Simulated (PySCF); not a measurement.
The scaffold CF3-X carries different groups X. All species are isolated molecules in the gas phase. Strings in code marks are SMILES.

Quantity: vertical ionisation energy (energy after one electron is removed minus that of the parent at the parent's geometry), in eV.

Level 1: B3LYP/6-31G* // B3LYP-D3(BJ)/def2-TZVP (PySCF)
Level 2: minus the HOMO energy of B3LYP/6-31G* // B3LYP-D3(BJ)/def2-TZVP (PySCF)
Level 3: minus the HOMO energy of HF/6-31G* // B3LYP-D3(BJ)/def2-TZVP (PySCF)
Level 4: minus the HOMO energy of ωB97X-D3(BJ)/def2-TZVP // B3LYP-D3(BJ)/def2-TZVP (PySCF)

```tsv
species	level 1	level 2	level 3	level 4
`FC(F)F`	13.99	10.59	16.08	14.02
```
